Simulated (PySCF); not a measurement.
Donors bound to In(F)3. Isolated molecules, 0 K electronic values unless said otherwise. One relaxed conformer stands for each flexible species; it need not be the lowest. Strings in code marks are SMILES.

The dipole moment from two functionals at the same geometries (PBE0-D4/def2-SVP), both in PySCF: PBE-D3(BJ)/def2-TZVP and B3LYP-D3(BJ)/def2-TZVP. B3LYP has the VWN-RPA correlation part, as in Gaussian. 

```
species                                  PBE-D3(BJ)/def2-TZVP (D)
---------------------------------------  ------------------------
adduct with NH3                                              6.03
adduct with N(CH3)3 ([In(F)3(N(CH3)3)])                      5.77
adduct with CH3CN ([In(F)3(CH3CN)])                          9.34
free base CH3OH                                              1.58
```

**Question.** What does B3LYP-D3(BJ)/def2-TZVP give for each?

**Answer.** 
- adduct with NH3: 6.09
- adduct with N(CH3)3 ([In(F)3(N(CH3)3)]): 5.86
- adduct with CH3CN ([In(F)3(CH3CN)]): 9.48
- free base CH3OH: 1.65
Over these rows, drawn at random from the members with no instability flagged (it was tested for open shells, ions and some series alone), PBE minus B3LYP-D3(BJ): mean -0.09 D, from -0.14 D to -0.06 D.
